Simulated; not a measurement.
# Which is lower?

Two relaxed structures of C2H3NS, closed shell (PBE0-D4/def2-TZVP; forces vanish, vibrations not checked).

A:

```csv
atom,x (Å),y (Å),z (Å)
C1,-0.6084,0.7237,-0.1919
S2,0.7466,0.3219,0.9375
C3,1.1053,-1.2281,0.3989
N4,1.3748,-2.2964,0.0501
H5,-0.2609,0.7126,-1.2228
H6,-0.9195,1.7325,0.0804
H7,-1.4379,0.0337,-0.0522
```

B:

C1  (-0.591, 0.769, -0.169)
S2  (0.820, 0.394, 0.541)
C3  (1.349, -1.390, 0.582)
N4  (1.629, -2.497, 0.413)
H5  (-0.466, 1.115, -1.186)
H6  (0.537, 0.308, 1.855)
H7  (-1.516, 0.288, 0.118)
(Å)

Basis: def2-TZVPP; cores frozen in the correlated methods. B3LYP uses VWN-RPA correlation.

Task: Which structure is lower at CCSD(T), and by how much? (An estimate is asked for; the value comes from the calculation.)

Result: By the calculation: A, by 2.856 eV (electronic energy, against the other). By their contacts, A is C₂H₃NS (CSC#N) and B is C₂H₃NS ([CH2][SH][C][N]).

All methods give the same order:

| method | E(B) − E(A) (eV) |
| --- | --- |
| PBE-D4 | 2.619 |
| r2SCAN-D4 | 2.722 |
| PBE0-D4 | 2.795 |
| B3LYP-D4 | 2.768 |
| wB97M-V | 2.851 |
| HF | 3.225 |
| MP2 | 2.851 |
| CCSD | 2.937 |
| CCSD(T) | 2.856 |

The T1 diagnostic stays at or below 0.016.

Labels in which every atom is bracketed show which atoms are joined, not bond orders.

For scale, one of the runs: CCSD(T)/def2-TZVPP, 177 basis functions, launched by `dft run in.yaml --threads 2 --pin off --events-out ev --progress --plain --max-ram 4352MiB`. Hardware: 2 CPU threads of an Arm Neoverse V2, shared host. Wall time 37 s; peak host memory 1.6 GiB.
